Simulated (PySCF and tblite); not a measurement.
The numbers below are computed, except where a source is named.
1,3,5-Trioxane, C₃H₆O₃, numbered as in [CH2:1]1[O:2][CH2:3][O:4][CH2:5][O:6]1.

Level: CAM-B3LYP-D3(BJ)/def2-TZVP//PBE0-D3(BJ)/def2-SVP, thermal terms from GFN2-xTB, symmetry numbers and mirror pairs counted. Conformers within 3 kcal/mol (GFN2-xTB free energy) were kept, 3 at most. Run with PySCF (density fitting) and tblite.

Rotational constants are equilibrium values for the commonest isotopes; dipoles come from the energy level named.

The 6-ring runs over atoms 1–2–3–4–5–6. Of a mirror pair one member is shown.

```json
{"conformer": "1", "shape": "6-ring chair", "symmetry": "C3v", "weight %": "99.8"}
{"conformer": "2", "shape": "6-ring twist-boat (ring torsions 66, -31, -31, 66, -32, -31°)", "symmetry": "C2 (pair)", "weight %": "0.2"}
```

Sets of constants, in random order:

```
set  A (MHz)  B (MHz)  C (MHz)  abs μa (D)  abs μb (D)  abs μc (D)
  P     5562     5124     3089        0.74        0.01        0.01
  Q     5360     5359     2976        0.00        0.00        1.94
```

Q: Match each set to its conformer.

A: P is conformer 2, Q is conformer 1.

Time and hardware: the run behind this (12 atoms in its input) needed 61 s of wall time on one thread of Arm Neoverse V1. The host was shared with other jobs, which can slow a run.
